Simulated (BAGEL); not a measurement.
# HF/6-311+G(d,p) (density fitting with cc-pvqz-jkfit) run of C2H7P (dimethylphosphine)

What is the energy change on altering one bond length of C2H7P (dimethylphosphine) at HF/6-311+G** (density fitting with cc-pvqz-jkfit)? 

The results are computed with BAGEL 1.2.2.

8 further runs of the same task are left out: 8 set aside as unsound or not needed.

## (1) The structure to begin with

The species is C2H7P (10 atoms), meant as a singlet with charge 0. SMILES: `CPC`. Geometry: relaxed at PBE0-D4/def2-TZVP.

Bond lengths: C1–P2 1.844 Å, P2–C3 1.844 Å, C1–H4 1.092 Å, C1–H5 1.092 Å, C1–H6 1.092 Å, P2–H7 1.422 Å, C3–H8 1.092 Å, C3–H9 1.092 Å, C3–H10 1.092 Å. Some angles: C1–P2–C3 100.2°, C1–P2–H7 97.1°, C3–P2–H7 97.1°, P2–C1–H4 113.1°, P2–C1–H5 109.3°, P2–C1–H6 108.8°, P2–C3–H8 108.8°, P2–C3–H9 109.3°, P2–C3–H10 113.1°, H4–C1–H5 109.1°.

## (2) A single-point energy at HF/6-311+G(d,p) (density fitting with cc-pvqz-jkfit)

File input.json:

```json
{ "bagel": [

{
  "title": "molecule",
  "basis": "6-311+gss.json",
  "df_basis": "cc-pvqz-jkfit",
  "angstrom": "true",
  "geometry": [
    { "atom": "C", "xyz": [   -0.939890,    0.562750,   -0.912230 ] },
    { "atom": "P", "xyz": [    0.641740,    0.851990,   -0.010090 ] },
    { "atom": "C", "xyz": [    0.649850,   -0.610720,    1.112180 ] },
    { "atom": "H", "xyz": [   -1.045210,   -0.461770,   -1.274720 ] },
    { "atom": "H", "xyz": [   -1.003490,    1.248870,   -1.759000 ] },
    { "atom": "H", "xyz": [   -1.773550,    0.787080,   -0.243020 ] },
    { "atom": "H", "xyz": [    1.509100,    0.316840,   -1.001430 ] },
    { "atom": "H", "xyz": [   -0.090800,   -0.454900,    1.899770 ] },
    { "atom": "H", "xyz": [    1.627440,   -0.693200,    1.591080 ] },
    { "atom": "H", "xyz": [    0.424820,   -1.546950,    0.597430 ] }
  ]
},
{ "title": "hf" },
{ "title": "print", "file": "orbitals.molden", "orbitals": "true" }

]}
```

The basis set 6-311+G** is read from a file made from the Basis Set Exchange's data (not shown).

The run is started by

```
BAGEL_NUM_THREADS=1 BAGEL input.json > input.out
```

The log of the run:

```text
* using 1 threads per process

  ===============================================================
  ===============================================================

  *** Geometry ***

  { "atom" : "C", "xyz" : [     -1.776135,      1.063443,     -1.723865 ] },
  { "atom" : "P", "xyz" : [      1.212713,      1.610028,     -0.019067 ] },
  { "atom" : "C", "xyz" : [      1.228039,     -1.154094,      2.101716 ] },
  { "atom" : "H", "xyz" : [     -1.975161,     -0.872619,     -2.408872 ] },
  { "atom" : "H", "xyz" : [     -1.896321,      2.360022,     -3.324028 ] },
  { "atom" : "H", "xyz" : [     -3.351524,      1.487366,     -0.459241 ] },
  { "atom" : "H", "xyz" : [      2.851786,      0.598741,     -1.892428 ] },
  { "atom" : "H", "xyz" : [     -0.171587,     -0.859636,      3.590045 ] },
  { "atom" : "H", "xyz" : [      3.075416,     -1.309958,      3.006705 ] },
  { "atom" : "H", "xyz" : [      0.802793,     -2.923312,      1.128979 ] },

  Number of auxiliary basis functions:      717

  Since a DF basis is specified, we compute 2- and 3-index integrals:
    o Being stored without compression. Storage requirement is 0.077 GB

  Number of basis functions:      116
  Number of electrons      :       34

    * METHOD: MOLECULE                             0.66

  *** RHF ***

  === Nuclear Repulsion ===
   113.5542732287

      * DIIS with orbital gradients will be used.

  === RHF iteration (6-311+gss.json) ===
      0       -420.33039005          0.02267615           0.14
      1       -420.52252714          0.01117516           0.15
      2       -420.57104850          0.00154243           0.15
      3       -420.57330013          0.00021344           0.14
      4       -420.57336045          0.00006137           0.15
      5       -420.57336700          0.00001307           0.15
      6       -420.57336729          0.00000378           0.15
      7       -420.57336731          0.00000093           0.15
      8       -420.57336731          0.00000037           0.14
      9       -420.57336731          0.00000009           0.14
     10       -420.57336731          0.00000004           0.14
     11       -420.57336731          0.00000001           0.13
    * SCF iteration converged.

    * Permanent dipole moment:
           (    0.233628,     0.469693,     0.088791) a.u.

    * METHOD: HF                                   2.02

    * METHOD: PRINT                                0.03

  ===============================================================
```

It took 2.9 s on 1 thread of Arm Neoverse V1, shared host; peak memory 0.2 GiB.

## (3) The distorted shape at the same level

File input.json:

```json
{ "bagel" : [

{
  "title" : "molecule",
  "basis" : "6-311+gss.json",
  "df_basis" : "cc-pvqz-jkfit",
  "angstrom" : true,
  "geometry" : [
    { "atom" : "C", "xyz" : [       0.060505,       0.293553,      -1.715284 ] },
    { "atom" : "P", "xyz" : [       1.642135,       0.582793,      -0.813144 ] },
    { "atom" : "C", "xyz" : [       1.650245,      -0.879917,       0.309126 ] },
    { "atom" : "H", "xyz" : [      -0.044815,      -0.730967,      -2.077774 ] },
    { "atom" : "H", "xyz" : [      -0.003095,       0.979673,      -2.562054 ] },
    { "atom" : "H", "xyz" : [      -1.773550,       0.787080,      -0.243020 ] },
    { "atom" : "H", "xyz" : [       2.509495,       0.047643,      -1.804484 ] },
    { "atom" : "H", "xyz" : [       0.909595,      -0.724097,       1.096716 ] },
    { "atom" : "H", "xyz" : [       2.627835,      -0.962397,       0.788026 ] },
    { "atom" : "H", "xyz" : [       1.425215,      -1.816147,      -0.205624 ] }
  ]
},

{ "title" : "hf" },

{ "title" : "print", "file" : "orbitals.molden", "orbitals" : true }

]}
```

The basis set 6-311+G** is read from a file made from the Basis Set Exchange's data (not shown).

The run is started by

```
BAGEL_NUM_THREADS=1 BAGEL input.json > input.out
```

The log of the run:

```text
* using 1 threads per process

  ===============================================================
  ===============================================================

  *** Geometry ***

  { "atom" : "C", "xyz" : [      0.114338,      0.554735,     -3.241417 ] },
  { "atom" : "P", "xyz" : [      3.103185,      1.101319,     -1.536619 ] },
  { "atom" : "C", "xyz" : [      3.118511,     -1.662802,      0.584163 ] },
  { "atom" : "H", "xyz" : [     -0.084688,     -1.381327,     -3.926424 ] },
  { "atom" : "H", "xyz" : [     -0.005849,      1.851314,     -4.841580 ] },
  { "atom" : "H", "xyz" : [     -3.351524,      1.487366,     -0.459241 ] },
  { "atom" : "H", "xyz" : [      4.742258,      0.090032,     -3.409981 ] },
  { "atom" : "H", "xyz" : [      1.718885,     -1.368345,      2.072493 ] },
  { "atom" : "H", "xyz" : [      4.965888,     -1.818667,      1.489153 ] },
  { "atom" : "H", "xyz" : [      2.693266,     -3.432020,     -0.388573 ] },

  Number of auxiliary basis functions:      717

  Since a DF basis is specified, we compute 2- and 3-index integrals:
    o Being stored without compression. Storage requirement is 0.077 GB

  Number of basis functions:      116
  Number of electrons      :       34

    * METHOD: MOLECULE                             0.65

  *** RHF ***

  === Nuclear Repulsion ===
   110.4430043793

      * DIIS with orbital gradients will be used.

  === RHF iteration (6-311+gss.json) ===
      0       -420.00725708          0.02478387           0.13
      1       -420.19548213          0.01950652           0.13
      2       -420.36365899          0.00265181           0.13
      3       -420.36910316          0.00142551           0.15
      4       -420.37043163          0.00025683           0.15
      5       -420.37054433          0.00009092           0.15
      6       -420.37055921          0.00002278           0.15
      7       -420.37056029          0.00000762           0.14
      8       -420.37056042          0.00000379           0.14
      9       -420.37056045          0.00000169           0.14
     10       -420.37056046          0.00000061           0.13
     11       -420.37056046          0.00000021           0.14
     12       -420.37056046          0.00000008           0.14
     13       -420.37056046          0.00000003           0.15
     14       -420.37056046          0.00000001           0.14
    * SCF iteration converged.

    * Permanent dipole moment:
           (   -0.673804,     0.671548,     0.519826) a.u.

    * METHOD: HF                                   2.38

    * METHOD: PRINT                                0.03

  ===============================================================
```

Run time: 3.3 s. Hardware: 1 thread of Arm Neoverse V1, shared host; peak memory 0.2 GiB.

## (4) What came out

At HF/6-311+G** (density fitting with cc-pvqz-jkfit):

```
                                                         quantity          value
                                        first shape: total energy  -420.57337 Eh
                                       first shape: dipole moment         1.35 D
                                         first shape: HOMO energy       -9.34 eV
                                         first shape: LUMO energy        1.61 eV
                                       first shape: HOMO–LUMO gap       10.95 eV
                                    distorted shape: total energy  -420.37056 Eh
                                   distorted shape: dipole moment         2.76 D
                                     distorted shape: HOMO energy       -9.05 eV
                                     distorted shape: LUMO energy       -0.02 eV
                                   distorted shape: HOMO–LUMO gap        9.03 eV
energy change with the C1–H6 bond stretched from 1.092 to 2.403 Å       5.519 eV
```

What this shows: One bond (distorted shape) is far stretched, which a spin-restricted single reference describes badly; a broken-symmetry solution may lie lower. With the C1–H6 bond stretched from 1.092 to 2.403 Å the energy rises by 5.52 eV (127 kcal/mol). The first shape isn't relaxed at this level, so the change isn't measured from a minimum. A restricted reference can't describe the breaking bond well at this length.
